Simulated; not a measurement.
Results of r²SCAN (PAW) for CsCl-type TlCl.

Numerical settings: plane-wave cutoff 600 eV, 6×6×6 k mesh, scalar-relativistic PAW data made under PBE.

Computed at the level's own relaxed cell.

Hill averages of the elastic tensor: K = 28.1 GPa, G = 11.2 GPa. Volume 28.280 Å³/atom, mean atomic mass 119.918 u.

Task: Work out the density, the sound velocities of a polycrystal and the elastic Debye temperature at this level.

Result: ρ = 1.66054 × 119.918/28.280 = 7.041 g/cm³. v_l = √[(K + 4G/3)/ρ] = 2.472 km/s and v_t = √(G/ρ) = 1.261 km/s. The mean follows from 3/v_m³ = 1/v_l³ + 2/v_t³: v_m = 1.413 km/s. Θ_D = (ħ/k_B) v_m (6π²/V)^(1/3) = 76.38 K Å s/km × 1.413 × 1.2794 Å⁻¹ = 138 K, counting all atoms of the cell.
